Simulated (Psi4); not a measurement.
# B2PLYP/def2-SVPD (density fitting for correlation) run of C2H2ClO− (SMILES [O-]/C=C/Cl)

What is the energy change on altering one bond length of C2H2ClO− at B2PLYP/def2-SVPD (density fitting for correlation)? 

Program for the calculation: Psi4 1.11.

4 further runs of the same task are left out: 1 that didn't finish, 3 set aside as unsound or not needed.

**1. The molecule**

C2H2ClO− has 6 atoms, charge -1, and is taken as a singlet. As SMILES, `[O-]/C=C/Cl`. The coordinates come from a GFN2-xTB relaxation.

Bond lengths: O1–C2 1.257 Å, C2–C3 1.354 Å, C3–Cl4 1.757 Å, C2–H5 1.122 Å, C3–H6 1.076 Å. Angles: O1–C2–C3 126.6°, C2–C3–Cl4 120.7°, O1–C2–H5 118.6°, C3–C2–H5 114.8°, C2–C3–H6 126.7°, Cl4–C3–H6 112.6°.

**2. The energy at B2PLYP/def2-SVPD (density fitting for correlation)**

Contents of job.json:

```json
{
 "schema_name": "qcschema_input",
 "schema_version": 1,
 "molecule": {
  "schema_name": "qcschema_molecule",
  "schema_version": 2,
  "symbols": ["O", "C", "C", "Cl", "H", "H"],
  "geometry": [3.44145583, -0.13486975, 0.64745796, 1.31122427, -0.26941825, -0.393989, -0.94166943, 0.32208492, 0.66344505, -3.75891093, 0.02337591, -1.06915035, 1.20294296, -0.94136707, -2.40208757, -1.25504271, 1.00017535, 2.55432391],
  "molecular_charge": -1,
  "molecular_multiplicity": 1,
  "fix_symmetry": "c1"
 },
 "driver": "energy",
 "model": {
  "method": "b2plyp",
  "basis": "def2-SVPD"
 },
 "keywords": {
  "puream": true,
  "e_convergence": 1e-09,
  "d_convergence": 1e-08,
  "scf_type": "pk",
  "dft_radial_points": 99,
  "dft_spherical_points": 590,
  "num_frozen_docc": 8
 }
}
```

Launch:

```console
$ psi4 --qcschema job.json -n 1 --memory 1600MB
```

stdout:

```text
Psi4 1.11 release

   => Loading Basis Set <=

    Name: DEF2-SVPD
    Role: ORBITAL
    Keyword: BASIS

         ---------------------------------------------------------
                                   SCF
                              RKS Reference
                        1 Threads,   1525 MiB Core
         ---------------------------------------------------------

  ==> Geometry <==

    Molecular point group: c1
    Full point group: C1

    Geometry (in Bohr), charge = -1, multiplicity = 1:

       Center              X                  Y                   Z               Mass
    ------------   -----------------  -----------------  -----------------  -----------------
         O            4.376989797448    -0.126444992988     0.954605336648    15.994914619570
         C            2.246758237448    -0.260993492988    -0.086841623352    12.000000000000
         C           -0.006135462552     0.330509677012     0.970592426648    12.000000000000
         CL          -2.823376962552     0.031800667012    -0.762002973352    34.968852682000
         H            2.138476927448    -0.932942312988    -2.094940193352     1.007825032230
         H           -0.319508742552     1.008600107012     2.861471286648     1.007825032230

  Running in c1 symmetry.

  Rotational constants: A =      1.78763  B =      0.08852  C =      0.08434 [cm^-1]
  Rotational constants: A =  53591.71656  B =   2653.76637  C =   2528.55678 [MHz]
  Nuclear repulsion =  133.728445394107808

  Charge       = -1
  Multiplicity = 1
  Electrons    = 40
  Nalpha       = 20
  Nbeta        = 20

  ==> Algorithm <==

  SCF Algorithm Type is PK.
  DIIS enabled.
  MOM disabled.
  Fractional occupation disabled.
  Guess Type is SAD.
  Energy threshold   = 1.00e-09
  Density threshold  = 1.00e-08
  Integral threshold = 1.00e-12

  ==> Primary Basis <==

  Basis Set: DEF2-SVPD
    Blend: DEF2-SVPD
    Number of shells: 44
    Number of basis functions: 106
    Number of Cartesian functions: 114
    Spherical Harmonics?: true
    Max angular momentum: 2

  ==> DFT Potential <==

   => LibXC <=

    Version 7.1.2

   => Composite Functional: B2PLYP <=

    B2PLYP Double Hybrid Exchange-Correlation Functional

    Deriv               =              1
    GGA                 =           TRUE
    Meta                =          FALSE

    Exchange Hybrid     =           TRUE
    MP2 Hybrid          =           TRUE

   => Exchange Functionals <=

    0.4700     XC_GGA_X_B88

   => Exact (HF) Exchange <=

    0.5300               HF

   => Correlation Functionals <=

    0.7300     XC_GGA_C_LYP

   => MP2 Correlation <=

    0.2700       MP2

   => LibXC Density Thresholds  <==

    XC_GGA_C_LYP:  1.00E-14
    XC_GGA_X_B88:  1.00E-15

   => Molecular Quadrature <=

    Radial Scheme          =       TREUTLER
    Pruning Scheme         =           NONE
    Nuclear Scheme         =       TREUTLER

    Blocking Scheme        =         OCTREE
    BS radius alpha        =              1
    Pruning alpha          =              1
    Radial Points          =             99
    Spherical Points       =            590
    Total Points           =         336897
    Total Blocks           =           2517
    Max Points             =            256
    Max Functions          =            105
    Weights Tolerance      =       1.00E-15

  ==> Integral Setup <==

  Using in-core PK algorithm.
   Calculation information:
      Number of atoms:                   6
      Number of AO shells:              44
      Number of primitives:             76
      Number of atomic orbitals:       114
      Number of basis functions:       106

      Integral cutoff                 1.00e-12
      Number of threads:                 1

  Performing in-core PK
  Using 32165912 doubles for integral storage.
  We computed 470406 shell quartets total.
  Whereas there are 490545 unique shell quartets.

  ==> DiskJK: Disk-Based J/K Matrices <==

    J tasked:                  Yes
    K tasked:                  Yes
    wK tasked:                  No
    Memory [MiB]:              963
    Schwarz Cutoff:          1E-12

  Cached 16.7% of DFT collocation blocks in 0.152 [GiB].

  Minimum eigenvalue in the overlap matrix is 1.3201721725E-04.
  Reciprocal condition number of the overlap matrix is 1.5565668273E-05.
    Using symmetric orthogonalization.

  ==> Pre-Iterations <==

  SCF Guess: Superposition of Atomic Densities via on-the-fly atomic UHF (no occupation information).

   -------------------------
    Irrep   Nso     Nmo
   -------------------------
     A        106     106
   -------------------------
    Total     106     106
   -------------------------

  ==> Iterations <==

                        Total Energy        Delta E     RMS |[F,P]|

   @RKS iter SAD:  -611.57103858214941   -6.11571e+02   0.00000e+00
   @RKS iter   1:  -611.86051617967610   -2.89478e-01   6.48501e-03 DIIS/ADIIS
   @RKS iter   2:  -611.33462982237245    5.25886e-01   1.17877e-02 DIIS/ADIIS
   @RKS iter   3:  -612.09496639751296   -7.60337e-01   1.42877e-03 DIIS/ADIIS
   @RKS iter   4:  -612.10352953047470   -8.56313e-03   8.51860e-04 DIIS/ADIIS
   @RKS iter   5:  -612.10745343068334   -3.92390e-03   1.33123e-04 DIIS/ADIIS
   @RKS iter   6:  -612.10759329161078   -1.39861e-04   5.10291e-05 DIIS
   @RKS iter   7:  -612.10761436846292   -2.10769e-05   1.29289e-05 DIIS
   @RKS iter   8:  -612.10761631157663   -1.94311e-06   7.26029e-06 DIIS
   @RKS iter   9:  -612.10761672656679   -4.14990e-07   1.65948e-06 DIIS
   @RKS iter  10:  -612.10761675454114   -2.79744e-08   4.96071e-07 DIIS
   @RKS iter  11:  -612.10761675693584   -2.39470e-09   1.23838e-07 DIIS
   @RKS iter  12:  -612.10761675704816   -1.12323e-10   3.02977e-08 DIIS
   @RKS iter  13:  -612.10761675705396   -5.79803e-12   4.92530e-09 DIIS
  Energy and wave function converged.

  ==> Post-Iterations <==

   Electrons on quadrature grid:
      Ntotal   =   39.9999999650 ; deviation = -3.505e-08

    Orbital Energies [Eh]
    ---------------------

    Doubly Occupied:

       1A   -102.713115     2A    -19.470264     3A    -10.483158
       4A    -10.438686     5A     -9.741256     6A     -7.387417
       7A     -7.381749     8A     -7.381375     9A     -0.909764
      10A     -0.787244    11A     -0.600210    12A     -0.441691
      13A     -0.337044    14A     -0.310135    15A     -0.253399
      16A     -0.251530    17A     -0.203797    18A     -0.194038
      19A     -0.100354    20A     -0.037608

    Virtual:

      21A      0.196056    22A      0.214764    23A      0.227393
      24A      0.241701    25A      0.263490    26A      0.269951
      27A      0.282080    28A      0.305158    29A      0.312029
      30A      0.329240    31A      0.330640    32A      0.352211
      33A      0.413225    34A      0.414482    35A      0.431332
      36A      0.436284    37A      0.453283    38A      0.464817
      39A      0.468993    40A      0.514661    41A      0.536557
      42A      0.544752    43A      0.565852    44A      0.579182
      45A      0.601155    46A      0.614542    47A      0.615642
      48A      0.636886    49A      0.653331    50A      0.695028
      51A      0.698286    52A      0.718161    53A      0.745894
      54A      0.763306    55A      0.781907    56A      0.801732
      57A      0.822700    58A      0.863147    59A      0.867521
      60A      0.901000    61A      0.908919    62A      0.982703
      63A      1.034140    64A      1.094690    65A      1.121592
      66A      1.157777    67A      1.171506    68A      1.223577
      69A      1.241453    70A      1.246503    71A      1.291949
      72A      1.295310    73A      1.302355    74A      1.314423
      75A      1.327657    76A      1.440356    77A      1.481839
      78A      1.533831    79A      1.629739    80A      1.735515
      81A      1.736807    82A      1.808980    83A      1.821440
      84A      1.896718    85A      1.918139    86A      1.990287
      87A      2.072838    88A      2.140860    89A      2.180306
      90A      2.244066    91A      2.261641    92A      2.308484
      93A      2.393115    94A      2.519257    95A      2.543663
      96A      2.663481    97A      2.732748    98A      2.863204
      99A      3.095175   100A      3.154343   101A      3.280894
     102A      3.352576   103A      3.506824   104A      3.539343
     105A      3.842135   106A      4.111599

    Final Occupation by Irrep:
              A
    DOCC [    20 ]
    NA   [    20 ]
    NB   [    20 ]

  @RKS Final Energy:  -612.10761675705396

   => Energetics <=

    Nuclear Repulsion Energy =            133.7284453941078084
    One-Electron Energy =               -1116.2110532869103281
    Two-Electron Energy =                 393.5887859803582387
    DFT Exchange-Correlation Energy =     -23.2137948446096019
    Empirical Dispersion Energy =           0.0000000000000000
    VV10 Nonlocal Energy =                  0.0000000000000000
    Total Energy =                       -612.1076167570539610

Computation Completed

Properties will be evaluated at   0.000000,   0.000000,   0.000000 [a0]

Properties computed using the SCF density matrix

 Multipole Moments:

 ------------------------------------------------------------------------------------
     Multipole            Electronic (a.u.)      Nuclear  (a.u.)        Total (a.u.)
 ------------------------------------------------------------------------------------

 L = 1.  Multiply by 2.5417464519 to convert [e a0] to [Debye]
 Dipole X            :         -3.9827121            2.2812149           -1.7014973
 Dipole Y            :         -0.0006533            0.0218063            0.0211530
 Dipole Z            :         -1.2072638            0.7518281           -0.4554358
 Magnitude           :                                                    1.7615227

 ------------------------------------------------------------------------------------

	total time  =         35 seconds =       0.58 minutes

   => Loading Basis Set <=

    Name: (DEF2-SVPD AUX)
    Role: RIFIT
    Keyword: DF_BASIS_MP2

	 --------------------------------------------------------
	                          DF-MP2
	      2nd-Order Density-Fitted Moller-Plesset Theory
	              RMP2 Wavefunction,   1 Threads

	 --------------------------------------------------------

   => Auxiliary Basis Set <=

  Basis Set: (DEF2-SVPD AUX)
    Blend: DEF2-SVPD-RI
    Number of shells: 102
    Number of basis functions: 316
    Number of Cartesian functions: 368
    Spherical Harmonics?: true
    Max angular momentum: 3

	 --------------------------------------------------------
	                 NBF =   106, NAUX =   316
	 --------------------------------------------------------
	   CLASS    FOCC     OCC    AOCC    AVIR     VIR    FVIR
	   PAIRS       8      20      12      86      86       0
	 --------------------------------------------------------

	-----------------------------------------------------------
	 ==================> DF-MP2 Energies <====================
	-----------------------------------------------------------
	 Reference Energy          =    -612.1076167570539610 [Eh]
	 Singles Energy            =      -0.0000000000000000 [Eh]
	 Same-Spin Energy          =      -0.2100243405993840 [Eh]
	 Opposite-Spin Energy      =      -0.5675718557338192 [Eh]
	 Correlation Energy        =      -0.7775961963332032 [Eh]
	 Total Energy              =    -612.8852129533871675 [Eh]
	-----------------------------------------------------------
	 ================> DF-SCS-MP2 Energies <==================
	-----------------------------------------------------------
	 SCS Same-Spin Scale       =       0.3333333333333333 [-]
	 SCS Opposite-Spin Scale   =       1.2000000000000000 [-]
	 SCS Same-Spin Energy      =      -0.0700081135331280 [Eh]
	 SCS Opposite-Spin Energy  =      -0.6810862268805830 [Eh]
	 SCS Correlation Energy    =      -0.7510943404137109 [Eh]
	 SCS Total Energy          =    -612.8587110974676762 [Eh]
	-----------------------------------------------------------

    B2PLYP Energy Summary
    ---------------------
    DFT Reference Energy                  =  -612.1076167570539610
    Scaled MP2 Correlation                =    -0.2099509730099649
    @Final double-hybrid DFT total energy =  -612.3175677300639563

	total time  =          1 seconds =       0.02 minutes

    Psi4 run time: 0:00:35.96
```

The result, in JSON:

```text
{
 "driver": "energy",
 "model": {
  "method": "b2plyp",
  "basis": "def2-SVPD"
 },
 "success": true,
 "return_result": -612.317567730064,
 "properties": {
  "calcinfo_nbasis": 106,
  "calcinfo_nmo": 106,
  "calcinfo_nalpha": 20,
  "calcinfo_nbeta": 20,
  "calcinfo_natom": 6,
  "nuclear_repulsion_energy": 133.7284453941078,
  "return_energy": -612.317567730064,
  "scf_one_electron_energy": -1116.2110532869103,
  "scf_two_electron_energy": 393.58878598035824,
  "scf_xc_energy": -23.213794844609602,
  "scf_dipole_moment": [-1.7014972787778868, 0.021153031659214255, -0.455435788908523],
  "scf_total_energy": -612.107616757054,
  "scf_iterations": 13
 }
}
```

Run time: 38 s. Hardware: 1 thread of Intel Xeon Platinum 8175M at 2.50GHz (Skylake/Cascade Lake), shared host; peak memory 0.62 GiB.

(Continued in part 2 of 2.)
